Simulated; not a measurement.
Reaction: C3H4 (prop-1-yne, SMILES C#CC) → C3H3 (SMILES [C]#CC, doublet) + H (doublet) (the C-H bond breaks)
Each species at its own B3LYP-D3(BJ)/def2-TZVP minimum.

Total energies in hartree. Radicals and triplets start from unrestricted determinants; spin-orbit coupling is neglected. Cores are frozen in correlated methods. No relativity. Where a partner has so few electrons that a lower coupled-cluster level is exact, that level stands in. The UHF reference of C3H3 ([C]#CC, doublet) is spin-contaminated (<S^2> up to 0.09 over the pure value in the sets run). The determinant of C3H3 ([C]#CC, doublet) is a saddle point of the SCF energy; a lower one exists, which strains HF and MP2.

```tsv
species	HF/cc-pVTZ	CCSD(T)/cc-pVTZ	HF/cc-pVQZ	CCSD(T)/cc-pVQZ	CCSD(T)/cc-pVDZ	CCSDT(Q)/cc-pVDZ
1: C3H4 (prop-1-yne, SMILES C#CC)	-115.90848	-116.43512	-115.91599	-116.46867	-116.31489	-116.31674
2: C3H3 (SMILES [C]#CC, doublet)	-115.21917	-115.71511	-115.22648	-115.74646	-115.60687	-115.60955
3: H (doublet)	-0.49981	-0.49981	-0.49995	-0.49995	-0.49928	-0.49928
```

Problem. Work out the bond dissociation energy (0 K, harmonic B3LYP-D3(BJ) zero-point energies) in kJ/mol: take Hartree-Fock from cc-pVQZ, extrapolate the CCSD(T) correlation energy as X^-3 (X = 3, 4), and add CCSDT(Q) - CCSD(T) in cc-pVDZ. The further terms named in the bracket sum to -0.01399 hartree. 1 hartree = 2625.5 kJ/mol.

Solution. 
Species 1: correlation (64·(-0.55268) - 27·(-0.52664))/37 = -0.57168; step -0.00185; E1 = -115.91599 + (-0.57168) + (-0.00185) = -116.48952
Species 2: correlation (64·(-0.51998) - 27·(-0.49594))/37 = -0.53752; step -0.00268; E2 = -115.22648 + (-0.53752) + (-0.00268) = -115.76668
Species 3: correlation (64·(0.00000) - 27·(0.00000))/37 = 0.00000; step +0.00000; E3 = -0.49995 + (0.00000) + (+0.00000) = -0.49995
-1·E1 +1·E2 +1·E3 -0.01399 = 0.20890 hartree = 548.5 kJ/mol.
